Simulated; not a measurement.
Unbranched alkanes CnH2n+2. Quantity: electronic atomisation energy to ground-state atoms, in kcal/mol. Geometries: B3LYP-D3(BJ)/def2-TZVP minima from the program, one conformer each, not searched for the lowest. Correlated levels leave the core frozen unless marked. Open shells are spin-unrestricted. Spin-orbit coupling is left out. Non-relativistic. CBS(X,Y): correlation extrapolated as X^-3; Hartree-Fock from the larger set. The bracket is a focal-point correction in the basis named. The first level has limits of its own: it lacks core correlation, which all-electron functionals hold.

```json
[
 {"n": "1", "species (SMILES)": "C (CH4)", "RI-MP2/CBS(cc-pVTZ,cc-pVQZ)+[CCSD(T)-MP2]/cc-pVTZ": "420.5", "PBE/def2-TZVPD": "419.5", "B3LYP-D3(BJ)/def2-TZVPD (unnamed code + dftd3)": "421.3"},
 {"n": "2", "species (SMILES)": "CC (C2H6)", "RI-MP2/CBS(cc-pVTZ,cc-pVQZ)+[CCSD(T)-MP2]/cc-pVTZ": "712.7", "PBE/def2-TZVPD": "716.1", "B3LYP-D3(BJ)/def2-TZVPD (unnamed code + dftd3)": "713.9"},
 {"n": "3", "species (SMILES)": "CCC", "RI-MP2/CBS(cc-pVTZ,cc-pVQZ)+[CCSD(T)-MP2]/cc-pVTZ": "?", "PBE/def2-TZVPD": "?", "B3LYP-D3(BJ)/def2-TZVPD (unnamed code + dftd3)": "?"},
 {"n": "4", "species (SMILES)": "CCCC", "RI-MP2/CBS(cc-pVTZ,cc-pVQZ)+[CCSD(T)-MP2]/cc-pVTZ": "1301.4", "PBE/def2-TZVPD": "1312.1", "B3LYP-D3(BJ)/def2-TZVPD (unnamed code + dftd3)": "1302.6"}
]
```

**Question.** Fit a straight line through the known rows at each level by least squares, predict the withheld row (n = 3), and compare with the run.

**Answer.** 
- The known rows have mean n = 2.333 and Σ(n - mean)² = 4.667. The steps below carry these rounded figures on, so the last digits of the slopes, predictions and residuals differ slightly from those of an unrounded fit.
- RI-MP2/CBS(cc-pVTZ,cc-pVQZ)+[CCSD(T)-MP2]/cc-pVTZ: mean 811.53, Σ(n - mean)(y - mean) = 1370.77, slope 293.72 kcal/mol a step; the line gives 811.53 + (293.72)×(3 - 2.333) = 1007.4; the run gives 1007.0, -0.4 from the line, whose largest residual on the known rows is 1.0.
- PBE/def2-TZVPD: mean 815.90, Σ(n - mean)(y - mean) = 1388.80, slope 297.58 kcal/mol a step; the line gives 815.90 + (297.58)×(3 - 2.333) = 1014.4; the run gives 1014.1, -0.3 from the line, whose largest residual on the known rows is 0.7.
- B3LYP-D3(BJ)/def2-TZVPD: mean 812.60, Σ(n - mean)(y - mean) = 1371.30, slope 293.83 kcal/mol a step; the line gives 812.60 + (293.83)×(3 - 2.333) = 1008.6; the run gives 1008.2, -0.4 from the line, whose largest residual on the known rows is 0.9.
- PBE minus the first level along the series: -1.0, +3.4, +7.1, +10.7 kcal/mol.
